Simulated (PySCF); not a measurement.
# Telling isomers of C3H6N2 apart by NMR

PySCF 2.14.0 with density-fitted response routines calculation with shielding tensors at PBE0/pcSseg-1 (GIAO), geometry: GFN2-xTB and couplings computed with B3LYP/pcJ-1 (spin–dipole term left out of most H,H and C,H couplings); non-relativistic Hamiltonian, no solvent, a single conformation, rapidly exchanging positions averaged.

Shifts are taken against calculated references (same method and geometry level): ¹H (σ = 31.72 ppm) and ¹³C (σ = 186.93 ppm) against TMS. Multiplet labels drop J under 1 Hz and among equivalent protons, and merge close values. Unscaled 3J(H,H) run several per cent high. Shifts are as computed. Against solution values, carbons near 30 ppm lie about +3 ppm off and those near 130 ppm about +5 ppm. Of 1211 compounds with measured shifts, 218 miss one by over three times the rms of a fit or turn the order of signals round; such compounds aren't used in these exercises. OH and NH positions are gas-phase values without hydrogen bonding to other molecules.

(1) Tabulate the signals of `C=C/C=N/N`, `C=N/N=C\C` and their relative energies.

(2) What is the quickest way to tell C=C/C=N/N from C=N/N=C\C?

Results:

(1) 
```tsv
SMILES	carbon types	δC	δH	E rel. (kcal/mol)
C=C/C=N/N	2×CH 1×CH2	145.1, 139.9, 121.0	7.22 (dd, 1H), 6.73 (ddd, 1H), 5.45 (br s, 2H), 5.45 (dd, 1H), 5.37 (d, 1H)	0.0
C=N/N=C\C	1×CH 1×CH2 1×CH3	123.4, 115.2, 14.7	6.20 (q, 1H), 6.10 (m, 1H), 6.05 (m, 1H), 1.71 (d, 3H)	6.3
```

Energies are electronic energies at PBE0/pcSseg-1 on these geometries, without zero-point or thermal terms, each for the one conformer computed, which needn't be the lowest.

(2) Both give the same number of carbon signals, but DEPT or the intensities differ. The first has an alkene CH at 145.1 ppm, the second a methyl carbon (CH3) at 14.7 ppm. Their most deshielded carbons lie at 145.1 and 123.4 ppm. In the proton spectra the most deshielded non-exchanging signals are 7.22 (dd, J = 9.1, 1.2 Hz, 1H) and 6.20 (q, J = 5.9 Hz, 1H).

Wall-clock times with 11 atoms in the input: PBE0/pcSseg-1 NMR shielding (2 runs), 7.6 to 22 s each; B3LYP/pcJ-1 indirect spin-spin coupling (2 runs), 19 to 48 s each. They ran on one thread of Arm Neoverse V1 (where recorded). This isn't a like-for-like benchmark. Some hosts were shared with other jobs, which can slow a run.
